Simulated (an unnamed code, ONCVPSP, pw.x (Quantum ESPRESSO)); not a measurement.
**From atom to crystal: ONCV potential for Ra**

```
Element                 : Ra
Generator               : ONCVPSP 4.0.1.1 (patched build)
Type                    : optimised norm-conserving Vanderbilt (ONCV)
Functional              : PBE
Relativity              : scalar-relativistic
Frozen core             : [Xe] 4f14 5d10
Valence charge          : 10
Reference configuration : 6s2 6p6 7s2
Partial waves           : 6s+7s: rc 2.70 bohr, ncon 3, nbas 6, qcut 3.4 1/bohr, 2 projectors; 6p: rc 3.60 bohr, ncon 3, nbas 6, qcut 4 1/bohr, 2 projectors, debl 0.4 Ha; d scattering state at 0.24 Ha: rc 2.95 bohr, ncon 4, nbas 7, qcut 3 1/bohr, 2 projectors, debl 1.5 Ha
Local potential         : polynomial inside 2.15 bohr (lpopt 5, dvloc0 6 Ha)
Core correction         : none
```

In the p channel the program set the typed energies aside and used -0.609, 0.250 Ha. In the d channel the program set the typed energies aside and used 0.050, 1.550 Ha.

Atomic tests: cutoffs needed: 4.1 Ha and 6.1 Ha (the cutoffs (Ha) at which the residual kinetic energy of the hardest occupied pseudo-wave falls to 1 and 0.1 mHa per electron); ghost test: no bound ghost flagged; no localised positive-energy state flagged; largest excitation error: -210 meV (all-electron minus pseudo) for 6s1 6p6 7s2, out of 4 test configurations.

Crystal test: fcc Ra in pw.x 7.5, no spin, 9³ k-points, Fermi–Dirac smearing 0.01 Ry, cutoffs 35/140 Ry. The reference is all-electron LAPW (unnamed code) with the same functional, mesh and smearing; V0 and B0 come from Birch–Murnaghan fits to the pressures at five volumes. Errors are pseudo minus all-electron; Δ is the rms difference of the E(V) curves that follow from these fits, minima aligned, over ±6 % about the mean V0. Mesh and smearing are coarse, so the numbers serve the comparison and aren't converged zero-temperature values; the lattice is a test structure that the element need not adopt.

| V (Å³/atom) | P all-electron (GPa) | P pseudo (GPa) |
| --- | --- | --- |
| 64.820 | 0.85 | 0.93 |
| 66.526 | 0.60 | 0.68 |
| 68.232 | 0.38 | 0.45 |
| 69.938 | 0.19 | 0.25 |
| 71.644 | 0.01 | 0.06 |

The all-electron pressure does not pass through zero within these volumes, so pressures are compared.

Pseudopotential: mean pressure error (GPa): +0.07.

At the middle volume, how do free energy and pressure move when the wave cutoff is lowered (ecutrho kept at four times it)?

```json
{"cutoff (Ry)": "16", "shift of F (meV/atom)": "+5.1", "shift of P (GPa)": "-0.01"}
{"cutoff (Ry)": "21", "shift of F (meV/atom)": "+3.1", "shift of P (GPa)": "+0.00"}
{"cutoff (Ry)": "28", "shift of F (meV/atom)": "+1.0", "shift of P (GPa)": "-0.01"}
```

The run at the middle volume (35 k-points, 7 iterations) took about 20 s on one core of a shared host (Neoverse-N1, 64 threads, 124 GiB, load 60).
